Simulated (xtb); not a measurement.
xtb input (GFN2-xTB):

```bash
xtb mol.xyz --gfn 2 --sp --chrg 1 --uhf 0
```
mol.xyz:
```
4

Si    -0.00208985     0.00098185     0.08026338
H      0.00076796     1.40657062    -0.39205880
H      1.23601882    -0.70198617    -0.33410250
H     -1.20752894    -0.71833034    -0.39752608
```

End of the output:

```
         :::::::::::::::::::::::::::::::::::::::::::::::::::::
         ::                     SUMMARY                     ::
         :::::::::::::::::::::::::::::::::::::::::::::::::::::
         :: total energy              -2.767212986230 Eh    ::
         :: gradient norm              0.058076602275 Eh/a0 ::
         :: HOMO-LUMO gap              3.386884659355 eV    ::
         ::.................................................::
         :: SCC energy                -2.790822536274 Eh    ::
         :: -> isotropic ES            0.140356796305 Eh    ::
         :: -> anisotropic ES         -0.012012941807 Eh    ::
         :: -> anisotropic XC         -0.005092511598 Eh    ::
         :: -> dispersion             -0.000556892704 Eh    ::
         :: repulsion energy           0.023609550044 Eh    ::
         :: add. restraining           0.000000000000 Eh    ::
         :: total charge               1.000000000000 e     ::
         :::::::::::::::::::::::::::::::::::::::::::::::::::::

           -------------------------------------------------
          |                Property Printout                |
           -------------------------------------------------

    * Orbital Energies and Occupations

         #    Occupation            Energy/Eh            Energy/eV
      -------------------------------------------------------------
         1        2.0000           -0.9961838             -27.1075
         2        2.0000           -0.6924658             -18.8430
         3        2.0000           -0.6924658             -18.8430 (HOMO)
         4                         -0.5680001             -15.4561 (LUMO)
         5                         -0.4793032             -13.0425
         6                         -0.4793032             -13.0425
         7                         -0.4019541             -10.9377
         8                         -0.3913162             -10.6483
         9                         -0.3913162             -10.6483
        10                          0.2001648               5.4468
        11                          0.3672435               9.9932
        12                          0.3672435               9.9932
      -------------------------------------------------------------
                  HL-Gap            0.1244657 Eh            3.3869 eV
             Fermi-level           -0.6302330 Eh          -17.1495 eV

     #   Z          covCN         q      C6AA      α(0)
     1  14 Si       2.737     0.647   168.454    28.503
     2   1 H        0.912     0.118     1.635     2.000
     3   1 H        0.912     0.118     1.635     2.000
     4   1 H        0.912     0.118     1.635     2.000
Note: The following floating-point exceptions are signalling: IEEE_DENORMAL
normal termination of xtb

 Mol. C6AA /au·bohr⁶  :        278.539831
 Mol. C8AA /au·bohr⁸  :      15031.246351
 Mol. α(0) /au        :         34.502923

Wiberg/Mayer (AO) data.
largest (>0.10) Wiberg bond orders for each atom

 ---------------------------------------------------------------------------
     #   Z sym  total        # sym  WBO       # sym  WBO       # sym  WBO
 ---------------------------------------------------------------------------
     1  14 Si   2.688 --     3 H    0.896     4 H    0.896     2 H    0.896
     2   1 H    0.986 --     1 Si   0.896
     3   1 H    0.986 --     1 Si   0.896
     4   1 H    0.986 --     1 Si   0.896
 ---------------------------------------------------------------------------

Topologies differ in total number of bonds
Writing topology from bond orders to xtbtopo.mol

molecular dipole:
                 x           y           z       tot (Debye)
 q only:        0.004      -0.002      -0.151
   full:       -0.007       0.003       0.280       0.712
molecular quadrupole (traceless):
                xx          xy          yy          xz          yz          zz
 q only:        0.530       0.001       0.531       0.041      -0.019      -1.061
  q+dip:        0.766       0.001       0.767       0.060      -0.028      -1.533
   full:       -0.508      -0.000      -0.508      -0.040       0.019       1.016

           -------------------------------------------------
          | TOTAL ENERGY               -2.767212986230 Eh   |
          | GRADIENT NORM               0.058076602275 Eh/α |
          | HOMO-LUMO GAP               3.386884659355 eV   |
           -------------------------------------------------

------------------------------------------------------------------------
------------------------------------------------------------------------
 total:
 SCF:
```
